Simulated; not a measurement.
Input for the program: R-wB97X-V/def2-TZVPPD on COS (SMILES O=C=S) with ghost functions, monomers drawn apart or pushed together. Files ending in .json are basis or fitting sets from the Basis Set Exchange.

Input:
```yaml
crystal:
  periodic: [false, false, false]
  atoms:
    - {symbol: O, position_ang: [1.19050234, 1.00873069, 3.28104245]}
    - {symbol: C, position_ang: [0.41387312, 0.22684228, 3.62882545]}
    - {symbol: S, position_ang: [-0.62541458, -0.81964651, 4.14161885]}
basis:
  gaussian:
    orbitals: def2-TZVPPD.json
    ghost_atoms:
      - {symbol: N, position_ang: [0.08141715, -0.08459136, 0.02662002]}
      - {symbol: H, position_ang: [0.71660553, 0.69713029, -0.08731696]}
      - {symbol: H, position_ang: [0.50144824, -0.88624045, -0.42973354]}
      - {symbol: H, position_ang: [-0.76990162, 0.13822243, -0.47619660]}
hamiltonian:
  xc: {name: wB97X-V}
scf: {lower_state_search: off}
```

It printed:

```
WARN dft: RAYON_NUM_THREADS=2 ignored (pool sized by the plan → 2); use --threads N
Functional definition: wB97X-V
these checks for a lower state are left out or cut short: stability, starts, cluster_reference, orbital_swaps, neighbouring_geometries, increment
integrals: 0.16 GiB planned
1030 factors; their error is unknown
integrals: 0.19 GiB planned
271 factors; integrals over basis functions are off by at most 3.5e-5 eV
mean field: 1.22 GiB planned
mean field evaluation 1: about -13916.2987 eV, gradient 3.7e1 eV
mean field evaluation 2: about -13913.3164 eV, gradient 5.7e1 eV
mean field evaluation 4: about -13918.5567 eV, gradient 1.0e0 eV
mean field evaluation 8: about -13918.5609 eV, gradient 1.5e-2 eV
mean field evaluation 16: about -13918.5853 eV, gradient 2.9e-6 eV
mean field -13918.58532832 eV, -511.4985764599 hartree, gradient 2.9e-6 eV, S^2 0.000000; 0 other end points of the search recorded, 0 dependent functions left out
reference -13918.58532588 eV, -511.4985763699 hartree; 15, 15 occupied and 201, 201 virtual orbitals, 1030 factors
Total energy: -13918.58532588 eV, -511.4985763699 hartree
Checks for a lower state left out: stability, starts, cluster_reference, orbital_swaps, neighbouring_geometries, increment
```

The calculation finished and met its thresholds.

Cost: roughly 9 core-seconds.
